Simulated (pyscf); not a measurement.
Hydrogen abstraction: H₃Si–O–SiH₃ (SMILES [SiH3]O[SiH3]) + F–CH•–F (SMILES F[CH]F) -> •H₂Si–O–SiH₃ (SMILES [SiH2]O[SiH3]) + F–CH₂–F (SMILES FCF)

Gas phase, doublet surface, charge 0. Bonds broken: Si1–H4. Bonds formed: H4–C11. Optimised with ωB97X-D3(BJ)/def2-SVP in PySCF.

Transition state (Å):

```xyz
13

Si    -1.9385     0.4585    -0.7159
O     -0.3751     0.1726    -1.1900
Si     1.1420    -0.1757    -0.6060
H     -1.8324     1.5165     0.5569
H     -2.5728    -0.7980    -0.2142
H     -2.7051     0.9859    -1.8800
H      1.0668    -1.2050     0.4689
H      1.9581    -0.6963    -1.7357
H      1.7812     1.0593    -0.0705
F     -2.2027     1.8288     2.7984
C     -1.2503     1.9601     1.8752
F     -0.2971     1.0299     2.0602
H     -0.8239     2.9778     1.8535
```

One imaginary mode, 1375i cm⁻¹; descent along it reached the two sides named.

```tsv
bond	change	reactant side (Å)	saddle	product side
Si1–H4	breaks	1.489	1.659	3.3
H4–C11	forms	3.3	1.508	1.103
```

Electronic energies relative to the separated reactants (kJ/mol):

| level | barrier | reaction energy | reverse barrier |
|---|---|---|---|
| ωB97X-D3(BJ)/def2-TZVP | 37.7 | -37.6 | 75.3 |
| PBE/def2-TZVP | 17.6 | -47.9 | 65.5 |
| r²SCAN/def2-TZVP | 27.5 | -38.9 | 66.4 |
| B3LYP-D3(BJ)/def2-TZVP | 29.7 | -40.7 | 70.4 |
| PBE0-D3(BJ)/def2-TZVP | 26.2 | -45.4 | 71.6 |
| M06-2X/def2-TZVP | 38.0 | -49.1 | 87.1 |
| ωB97M-D3(BJ)/def2-TZVP | 40.8 | -39.3 | 80.0 |
| HF/def2-TZVP | 106.0 | -24.3 | 130.3 |

With ωB97M-D3(BJ)/def2-TZVP energies and thermal terms (ideal gas, 1 atm, RRHO with modes under 100 cm⁻¹ raised to 100, one conformer, R ln 2 for chiral ones without a mode under 150 cm⁻¹), in kJ/mol:

```json
[
 {"T (K)": "298", "ΔH‡": "36.7", "ΔG‡": "85.6", "ΔH": "-29.3", "ΔG": "-27.4"},
 {"T (K)": "600", "ΔH‡": "40.0", "ΔG‡": "134.0", "ΔH": "-30.6", "ΔG": "-24.9"},
 {"T (K)": "900", "ΔH‡": "43.4", "ΔG‡": "180.2", "ΔH": "-32.0", "ΔG": "-21.8"},
 {"T (K)": "1200", "ΔH‡": "46.8", "ΔG‡": "225.3", "ΔH": "-33.2", "ΔG": "-18.2"}
]
```

This is the saddle that the search found; another between the same sides may lie lower. The angle at the transferred H is 152°.
